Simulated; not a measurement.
in.yaml

```yaml
crystal:
  periodic: [false, false, false]
  atoms:
    - {symbol: B, position_ang: [0.000000, 0.000000, 1.956893]}
    - {symbol: Be, position_ang: [0.000000, 0.000000, -0.306107]}
    - {symbol: H, position_ang: [0.000000, 0.000000, -1.650786]}
basis:
  gaussian: {orbitals: cc-pVDZ, fitting: {mean_field: def2-universal-jkfit}}
magnetization: {spin_polarized: false}
correlation: {method: ccsdt_q, electrons: valence}
```

```sh
$ dft run in.yaml --threads 1 --pin off --events-out ev --progress --plain --max-ram 2393MiB
```

The program prints:

```
144 factors; integrals over basis functions are off by at most 4.0e-1 eV
mean field evaluation 1: about -1079.6976 eV, gradient 1.0e1 eV
mean field evaluation 2: about -1080.6570 eV, gradient 3.8e0 eV
mean field evaluation 4: about -1080.8024 eV, gradient 2.2e-1 eV
mean field evaluation 8: about -1080.6570 eV, gradient 3.8e0 eV
mean field evaluation 16: about -1077.6862 eV, gradient 1.2e-1 eV
mean field evaluation 32: about -1063.1311 eV, gradient 3.7e-1 eV
mean field evaluation 64: about -1045.5132 eV, gradient 4.0e1 eV
mean field evaluation 96: about -1077.6842 eV, gradient 3.0e-1 eV
mean field -1080.80309312 eV, -39.7187810774 hartree, gradient 9.3e-7 eV, S^2 0.000000; 4 other end points of the search recorded, 0 dependent functions left out; unrestricted orbitals would lower it
determinant -1080.80309312 eV, -39.7187810774 hartree, with singles and doubles -1084.29600695 eV, -39.8471432930 hartree
determinant -1077.68636154 eV, -39.6042433046 hartree, with singles and doubles -1081.30252307 eV, -39.7371347898 hartree
1 core orbitals not correlated: weight in the atoms' cores, before any rotation towards them, 1.000 or more for the frozen orbitals, at most 0.000 for the correlated occupied ones
reference -1080.80309312 eV, -39.7187810774 hartree; 4, 4 occupied and 28, 28 virtual orbitals, 144 factors
second order -2.46288810 eV of doubles, -0.00000000 eV of singles
cycle   1  -3.10105322 eV  change   -6.4e-1 eV  update   8.2e-2
cycle   2  -3.54175866 eV  change   -4.4e-1 eV  update   4.3e-2
cycle   3  -3.57959613 eV  change   -3.8e-2 eV  update   1.6e-2
cycle   4  -3.59100931 eV  change   -1.1e-2 eV  update   9.1e-3
cycle   5  -3.59355372 eV  change   -2.5e-3 eV  update   5.2e-3
cycle   6  -3.59340488 eV  change    1.5e-4 eV  update   3.5e-3
cycle   7  -3.59501609 eV  change   -1.6e-3 eV  update   1.8e-3
cycle   8  -3.59647980 eV  change   -1.5e-3 eV  update   7.8e-4
cycle   9  -3.59607048 eV  change    4.1e-4 eV  update   3.3e-4
cycle  10  -3.59583408 eV  change    2.4e-4 eV  update   1.6e-4
cycle  11  -3.59583188 eV  change    2.2e-6 eV  update   8.2e-5
cycle  12  -3.59586970 eV  change   -3.8e-5 eV  update   4.6e-5
cycle  13  -3.59592770 eV  change   -5.8e-5 eV  update   1.9e-5
cycle  14  -3.59593336 eV  change   -5.7e-6 eV  update   8.0e-6
cycle  15  -3.59592650 eV  change    6.9e-6 eV  update   3.8e-6
cycle  16  -3.59592371 eV  change    2.8e-6 eV  update   1.7e-6
cycle  17  -3.59592237 eV  change    1.3e-6 eV  update   8.1e-7
cycle  18  -3.59592258 eV  change   -2.1e-7 eV  update   3.7e-7
perturbative correction -0.00572769 eV, -0.0002104886 hartree
Total energy: -1084.40474339 eV, -39.8511392835 hartree
```

Ran on 1 thread of Intel Xeon, shared host: 1.4 s wall, 0.14 GiB peak host memory.
